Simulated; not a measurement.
All numbers were calculated with an electronic-structure code.

A structure relaxed at PBE0-D4/def2-TZVP, charge 0, multiplicity 1:

```tsv
atom	x (Å)	y (Å)	z (Å)
C1	0.791	0.396	-1.605
C2	0.149	-0.397	-0.516
N3	-0.228	-1.588	-0.713
C4	0.029	0.290	0.838
N5	-0.948	-0.301	1.654
F6	-0.215	1.658	0.605
H7	0.181	1.265	-1.859
H8	0.922	-0.234	-2.482
H9	1.762	0.782	-1.281
H10	-0.625	-1.968	0.149
H11	0.997	0.256	1.350
H12	-0.937	0.056	2.598
H13	-1.877	-0.213	1.262
```

**Question.** Give its formula and SMILES.

**Answer.** C3H7FN2, `CC(=N)C(N)F`.

**Question.** Point group (tolerance 0.08 Å, 0.16 Å for H)?

**Answer.** C1.

**Question.** Summarise the bond lengths by kind.

**Answer.** 2 × C–C 1.493 to 1.523 Å; 4 × C–H 1.088 to 1.096 Å; 2 × C–N 1.264 to 1.404 Å; 3 × H–N 1.009 to 1.022 Å; 1 × C–F 1.409 Å.

Wall time of a run on this molecule (13 atoms): PBE0-D4/def2-TZVP relaxation, 49 s. It ran on 4 threads of Arm Neoverse V1. The host was shared, and the program was a development build.
